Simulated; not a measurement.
Job for the program: R-PBE/def2-TZVPPD on CHF3 (SMILES FC(F)F) with ghost functions, monomers drawn apart or pushed together. Files ending in .json are basis or fitting sets from the Basis Set Exchange.

Input:
```yaml
crystal:
  periodic: [false, false, false]
  atoms:
    - {symbol: F, position_ang: [-0.18887420, 1.11244975, 2.74326998]}
    - {symbol: C, position_ang: [0.19540070, -0.06272588, 3.30805377]}
    - {symbol: F, position_ang: [-0.84447733, -0.54585281, 3.99135214]}
    - {symbol: F, position_ang: [1.18918963, 0.19999840, 4.15946318]}
    - {symbol: H, position_ang: [0.51356315, -0.75592793, 2.53077577]}
basis:
  gaussian:
    orbitals: def2-TZVPPD.json
    ghost_atoms:
      - {symbol: F, position_ang: [0.25024175, 0.23257027, -0.14423264]}
      - {symbol: H, position_ang: [-0.02466204, 0.91421912, 0.42293237]}
hamiltonian:
  xc: {name: PBE}
scf: {lower_state_search: off}
```

The head of its log:

```
WARN dft: RAYON_NUM_THREADS=2 ignored (pool sized by the plan → 2); use --threads N
Functional definition: PBE
these checks for a lower state are left out or cut short: stability, starts, cluster_reference, orbital_swaps, neighbouring_geometries, increment
integrals: 0.13 GiB planned
1068 factors; their error is unknown
mean field: 0.99 GiB planned
mean field evaluation 1: about -9197.5284 eV, gradient 3.8e1 eV
mean field evaluation 2: about -9194.9498 eV, gradient 5.9e1 eV
```

**Question.** Give the final energy of this run.

**Answer.** -338.0692 hartree.
